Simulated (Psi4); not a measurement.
**C3HN (cyanoacetylene) at B3LYP/STO-3G (sweep point 1)**

What is the vertical electron affinity of C3HN (cyanoacetylene) at B3LYP/STO-3G (sweep point 1)? Input form: a Python script.

The results are computed with Psi4 1.11.

## Step 1: The structure to begin with

C3HN has 5 atoms, charge 0, and is taken as a singlet. As SMILES, `C#CC#N`. The shape is that of a PBE0-D4/def2-TZVP optimisation.

Bond lengths: C1–C2 1.201 Å, C2–C3 1.369 Å, C3–N4 1.154 Å, C1–H5 1.066 Å. Angles: C1–C2–C3 180.0°, C2–C3–N4 180.0°, C2–C1–H5 179.9°.

## Step 2: The energy at B3LYP/STO-3G (sweep point 1)

Contents of c3hn.py:

```python
import psi4

psi4.set_memory(1600000000)
psi4.set_num_threads(1)
psi4.core.set_output_file('psi4.out', False)

m = psi4.geometry("""
0 1
C     -0.137800     1.253000     0.148800
C     -0.000300     0.068900     0.002100
C      0.157500    -1.280600    -0.165000
N      0.291100    -2.418400    -0.305600
H     -0.260600     2.303500     0.278300
symmetry c1
""")

options = {'basis': 'STO-3G', 'reference': 'rks', 'puream': True, 'scf_type': 'pk', 'dft_radial_points': 99, 'dft_spherical_points': 590}
psi4.set_options(options)

e, wfn = psi4.energy('b3lyp', return_wfn=True)
print('E =', round(e, 9))
```

Started as:

```bash
$ python c3hn.py
```

psi4.out:

```text
[...]
  Running in c1 symmetry.
[...]
  Nuclear repulsion =   77.250015080974137
[...]
  Multiplicity = 1
[...]
  Nalpha       = 13
  Nbeta        = 13
[...]
    Number of basis functions: 21
[...]
   @RKS iter   1:  -167.31539541854463   -1.21176e+00   1.75996e-02 ADIIS/DIIS
[...]
   @RKS iter   8:  -167.39451319379523   -1.99549e-10   5.71262e-07 DIIS
[...]
    Orbital Energies [Eh]
    ---------------------
    Doubly Occupied:
       1A    -14.181023     2A    -10.083814     3A    -10.060410
       4A    -10.044610     5A     -0.908086     6A     -0.764223
       7A     -0.630869     8A     -0.516587     9A     -0.360386
      10A     -0.360386    11A     -0.308676    12A     -0.258159
      13A     -0.258159
[...]
  @RKS Final Energy:  -167.39451319379523
   => Energetics <=
    Nuclear Repulsion Energy =             77.2500150809741370
    One-Electron Energy =                -378.2061008595343310
    Two-Electron Energy =                 152.5009016407905165
    DFT Exchange-Correlation Energy =     -18.9393290560255707
    Empirical Dispersion Energy =           0.0000000000000000
    VV10 Nonlocal Energy =                  0.0000000000000000
    Total Energy =                       -167.3945131937952340
[...]
 Multipole Moments:
 ------------------------------------------------------------------------------------
     Multipole            Electronic (a.u.)      Nuclear  (a.u.)        Total (a.u.)
 ------------------------------------------------------------------------------------
 L = 1.  Multiply by 2.5417464519 to convert [e a0] to [Debye]
 Dipole X            :          0.1809915           -0.3192847           -0.1382933
 Dipole Y            :         -1.5538135            2.7353105            1.1814970
 Dipole Z            :         -0.1921205            0.3381480            0.1460274
 Magnitude           :                                                    1.1984925
[...]
```

The script printed:

```text
E = -167.394513194
```

It took 6 s on 1 thread of Intel Xeon Platinum 8488C (Sapphire Rapids), shared host; peak memory 0.37 GiB.

## Step 3: The doublet anion at the same level

Contents of c3hn.py:

```python
import psi4

psi4.set_memory(1600000000)
psi4.set_num_threads(1)
psi4.core.set_output_file('psi4.out', False)

geom = psi4.geometry("""
-1 2
C     -0.137800     1.253000     0.148800
C     -0.000300     0.068900     0.002100
C      0.157500    -1.280600    -0.165000
N      0.291100    -2.418400    -0.305600
H     -0.260600     2.303500     0.278300
symmetry c1
""")

psi4.set_options({
    'basis': 'STO-3G',
    'reference': 'uks',
    'puream': True,
    'scf_type': 'pk',
    'dft_radial_points': 99,
    'dft_spherical_points': 590,
    'maxiter': 150,
})

energy_value = psi4.energy('b3lyp', molecule=geom)
print('E =', round(energy_value, 9))
for k, v in sorted(psi4.core.scalar_variables().items()):
    print(f'{k:45s} {v:18.10f}')
```

Started as:

```bash
$ python c3hn.py
```

psi4.out:

```text
[...]
  Running in c1 symmetry.
[...]
  Nuclear repulsion =   77.250015080974137
[...]
  Multiplicity = 2
[...]
  Nalpha       = 14
  Nbeta        = 13
[...]
    Number of basis functions: 21
[...]
   @UKS iter   1:  -167.14793295135129   -1.04429e+00   1.61324e-02 ADIIS/DIIS
[...]
   @UKS iter  10:  -167.22346838343816   -6.84162e-09   4.97726e-07 DIIS
[...]
   @S^2 Observed:                7.565076938E-01
[...]
    Orbital Energies [Eh]
    ---------------------
    Alpha Occupied:
       1A    -13.745732     2A     -9.680430     3A     -9.670461
       4A     -9.631051     5A     -0.561306     6A     -0.428516
       7A     -0.299388     8A     -0.195114     9A     -0.041262
      10A     -0.029853    11A      0.017987    12A      0.053222
      13A      0.070356    14A      0.301127
    Alpha Virtual:
      15A      0.376093    16A      0.559996    17A      0.585060
      18A      0.588526    19A      0.731004    20A      1.221766
      21A      1.555738
[...]
  @UKS Final Energy:  -167.22346838343816
   => Energetics <=
    Nuclear Repulsion Energy =             77.2500150809741370
    One-Electron Energy =                -387.1817436280618381
    Two-Electron Energy =                 162.1353959653756931
    DFT Exchange-Correlation Energy =     -19.4271358017261626
    Empirical Dispersion Energy =           0.0000000000000000
    VV10 Nonlocal Energy =                  0.0000000000000000
    Total Energy =                       -167.2234683834381599
[...]
 Multipole Moments:
 ------------------------------------------------------------------------------------
     Multipole            Electronic (a.u.)      Nuclear  (a.u.)        Total (a.u.)
 ------------------------------------------------------------------------------------
 L = 1.  Multiply by 2.5417464519 to convert [e a0] to [Debye]
 Dipole X            :          0.2386737           -0.3192847           -0.0806110
 Dipole Y            :         -2.0510222            2.7353105            0.6842883
 Dipole Z            :         -0.2538654            0.3381480            0.0842826
 Magnitude           :                                                    0.6941557
[...]
```

The script printed:

```text
E = -167.223468383
CURRENT ENERGY                                   -167.2234683834
CURRENT REFERENCE ENERGY                         -167.2234683834
DD SOLVATION ENERGY                                 0.0000000000
DFT FUNCTIONAL TOTAL ENERGY                      -167.2234683834
DFT TOTAL ENERGY                                 -167.2234683834
DFT VV10 ENERGY                                     0.0000000000
DFT XC ENERGY                                     -19.4271358017
GRID ELECTRONS ALPHA                               13.9999999757
GRID ELECTRONS BETA                                12.9999999757
GRID ELECTRONS TOTAL                               26.9999999514
NUCLEAR REPULSION ENERGY                           77.2500150810
ONE-ELECTRON ENERGY                              -387.1817436281
PCM POLARIZATION ENERGY                             0.0000000000
PE ENERGY                                           0.0000000000
SCF ITERATION ENERGY                             -167.2234683834
SCF ITERATIONS                                     10.0000000000
SCF TOTAL ENERGY                                 -167.2234683834
TWO-ELECTRON ENERGY                               162.1353959654
XC GRID RADIAL POINTS                              99.0000000000
XC GRID SPHERICAL POINTS                          590.0000000000
XC GRID TOTAL POINTS                           271471.0000000000
```

Run time: 9 s. Hardware: 1 thread of Intel Xeon Platinum 8488C (Sapphire Rapids), shared host; peak memory 0.37 GiB.

## Step 4: Outcome

Level: B3LYP/STO-3G (sweep point 1).

| quantity | value |
| --- | --- |
| singlet C3HN: total energy | -167.39451 Eh |
| singlet C3HN: dipole moment | 3.05 D |
| singlet C3HN: HOMO energy | -7.02 eV |
| singlet C3HN: LUMO energy | 1.15 eV |
| singlet C3HN: HOMO–LUMO gap | 8.18 eV |
| doublet anion: total energy | -167.22347 Eh |
| doublet anion: HOMO energy (highest over α and β) | 8.19 eV |
| doublet anion: LUMO energy (lowest over α and β) | 10.23 eV |
| doublet anion: ⟨S²⟩ | 0.757 |
| vertical electron affinity (to the doublet anion) | -4.654 eV |

The anion lies 4.65 eV (449 kJ/mol) above the neutral: the electron isn't bound at this level, and such a value depends on the basis. Without diffuse functions anions come out too high. In a minimal basis such a difference can be off by several eV, whatever the method. The HOMO (doublet anion) lies at positive energy, 8.19 eV; only total energies tell whether the electron is bound.
